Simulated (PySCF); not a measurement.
1-fluoropropane, C3H7F.
Atom-mapped SMILES: `[CH3:1][CH2:2][CH2:3][F:4]` (hydrogens: H5, H6, H7 on C1; H8, H9 on C2; H10, H11 on C3)

Structure used (PBE0-D3(BJ)/def2-TZVP), in Å, numbered top down from 1:
```
atom  x, y, z in Å
C1    -1.1421    0.0238    0.6150
C2    -0.0635   -0.5220   -0.3063
C3     1.1406    0.3837   -0.3428
F4     2.1042   -0.1246   -1.1962
H5    -0.7743    0.1321    1.6390
H6    -2.0065   -0.6412    0.6434
H7    -1.4904    1.0053    0.2825
H8     0.2537   -1.5154    0.0245
H9    -0.4507   -0.6319   -1.3234
H10    1.5937    0.4806    0.6498
H11    0.8732    1.3831   -0.7031
```

Level: wB97X-D/pcSseg-2 in PySCF, non-relativistic, on one gas-phase PBE0-D3(BJ)/def2-TZVP geometry that isn't relaxed in the solvent. The solvent is an IEF-PCM continuum (van der Waals radii × 1.2). Only the electrostatic response of the medium enters.

Gas phase at wB97X-D/pcSseg-2: HOMO -11.22 eV, LUMO 2.30 eV, dipole 1.99 D.

Q: What does the continuum do to the energy, the frontier levels and the dipole at wB97X-D/pcSseg-2 in chloroform?

A: 
```
   solvent      ε  E(solvent) − E(gas) (kJ/mol)  polarisation term (kJ/mol)  distortion of the solute (kJ/mol)  HOMO (eV)  LUMO (eV)  dipole (D)
chloroform  4.711                         -8.70                       -9.57                               0.87     -11.10       2.55        2.29
```

The first energy column is the sum of the next two and covers electrostatics alone.

Q: Which radius a makes the point-dipole formula ΔE = −[(ε − 1)/(2ε + 1)]·μ²/a³ give the value in chloroform, with the gas-phase dipole?

A: μ = 0.784 au and |ΔE| = 0.00331 Eh give a = 2.14 Å; the farthest nucleus lies 2.42 Å from the centroid of the nuclei, so such a sphere wouldn't even hold the nuclei. The formula assumes a rigid point dipole at the centre of a sphere.

Q: Give the dipole vector in the frame of the coordinates (D, pointing from negative to positive charge), gas and chloroform.

A: Gas (-1.56, 0.48, 1.15), solvent (-1.77, 0.59, 1.34). Its length changes by +15 % and its direction by 1°.

Note: wB97X-D ran without an empirical dispersion term, which enters the total energy and its gradient alone.

Timing: of two timed runs behind this (wB97X-D/pcSseg-2 NMR shielding; inputs of 11 atoms), the shorter took 16 s of wall time and the longer 17 s, on one thread of Intel Xeon 6975P-C. The hosts were shared with other jobs, which can slow a run.
